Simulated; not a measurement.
**Formation enthalpy of rock-salt SrSe: levels of theory against measurement**

Reference value: -1.999 eV/atom (measured, 298 K, copied from a table, unchecked, not corrected to a static lattice; as tabulated in the CRC Handbook).

| level (code) | value (eV/atom) | difference (eV/atom) |
|---|---|---|
| LDA | -2.127 | -0.128 |
| PBE | -2.072 | -0.073 |
| PBEsol | -2.078 | -0.079 |
| r²SCAN | -2.380 | -0.381 |
| HSE06 | -2.264 | -0.265 |
| PBE0 | -2.290 | -0.291 |

Once the reference is moved by up to 0.100 eV/atom (a margin picked here for doubts on the reference and the settings, and for temperature and zero-point motion) and values within 0.010 eV/atom count as equal, the nearest can be PBE (-0.073 eV/atom), PBEsol (-0.079 eV/atom) or LDA (-0.128 eV/atom). Farthest off among them: r²SCAN (-0.381 eV/atom).

The measured value isn't corrected to a static lattice, so vibrations enter the comparison.  Trigonal selenium, one of the reference elements, has a cell well above its measured volume under PBE and r²SCAN and still larger under HSE06, and one well below it under LDA and PBEsol. Each level is taken at its own relaxed cell. Cutoffs and k meshes differ between the levels. The program's density-functional and Hartree–Fock values are scalar-relativistic unless marked +SOC, with PAW data made under PBE.

Differences are worked out from the printed values.

The program is a quantum-chemistry and plane-wave code.
